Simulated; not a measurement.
Debugging a single point from an input written key by key of C4H4F2, SMILES FC1=C(F)CC1 (unnamed code's Python interface).

`deck_c4h4f2.py`:
```python
# -*- coding: utf-8 -*-
"""C4H4F2 through the session interface."""

import logging
import sys

import dft as az

logging.basicConfig(stream=sys.stdout, format="%(levelname)s %(message)s")
log = logging.getLogger("calc")
log.setLevel(logging.INFO)

DECK = """
crystal:
  periodic: [false, false, false]
  atoms:
    - { symbol: F, position_ang: [0.2863, 2.4334, -0.1941] }
    - { symbol: C, position_ang: [0.1962, 1.0959, -0.0905] }
    - { symbol: C, position_ang: [1.1103, 0.107, -0.0581] }
    - { symbol: F, position_ang: [2.4534, 0.0892, -0.1175] }
    - { symbol: C, position_ang: [0.0683, -0.9815, 0.07] }
    - { symbol: C, position_ang: [-0.9748, 0.1468, 0.0331] }
    - { symbol: H, position_ang: [0.0844, -1.5539, 1.0039] }
    - { symbol: H, position_ang: [0.0044, -1.6857, -0.7667] }
    - { symbol: H, position_ang: [-1.6543, 0.1084, -0.8254] }
    - { symbol: H, position_ang: [-1.5742, 0.2403, 0.9453] }
basis:
  gaussian: { orbitals: cc-pVDZ }
hamiltonian:
  xc: { name: B97M-V }
"""

session = az.Session.from_yaml(DECK)
rep = session.plan(threads=1).execute().report

log.info(f"E = {rep['energy_ev']:.6f} eV = {rep['free_energy_ev'] / 27.211386246:.7f} Ha")
print("converged:", rep["converged"], " doubts:", rep["published_state_doubts"] or "none")
symbols = ["F", "C", "C", "F", "C", "C", "H", "H", "H", "H"]
state = rep["mean_field"]["state"]
log.info(f"mean field: {state['energy']['hartree']:.7f} Ha, <S^2> = {abs(state['spin_squared']):.4f}, stability: {state.get('stability', {}).get('kind')}")
```

```console
$ python deck_c4h4f2.py
Traceback (most recent call last):
  File "deck_c4h4f2.py", line 36, in <module>
    log.info(f"E = {rep['energy_ev']:.6f} eV = {rep['free_energy_ev'] / 27.211386246:.7f} Ha")
                    ~~~^^^^^^^^^^^^^
KeyError: 'energy_ev'
```

Why does it end like this?

The fault: the report has no such key (the free energy stands under free_energy_ev). Mended:

```diff
--- before
+++ after
@@ -35,3 +35,3 @@
 
-log.info(f"E = {rep['energy_ev']:.6f} eV = {rep['free_energy_ev'] / 27.211386246:.7f} Ha")
+log.info(f"E = {rep['free_energy_ev']:.6f} eV = {rep['free_energy_ev'] / 27.211386246:.7f} Ha")
 print("converged:", rep["converged"], " doubts:", rep["published_state_doubts"] or "none")
```

With that change:

```console
$ python deck_c4h4f2.py
INFO E = -9643.872373 eV = -354.4057728 Ha
converged: True  doubts: none
INFO mean field: -354.4057728 Ha, <S^2> = 0.0000, stability: minimum
```

Total energies depend on the basis set; only differences at equal settings carry meaning. The geometry is a force-field or estimated start, not a minimum of this method, and the basis set is short of its limit. Run time: 16 s on 1 thread of Arm Neoverse V1 (shared host), peak memory 0.23 GiB.
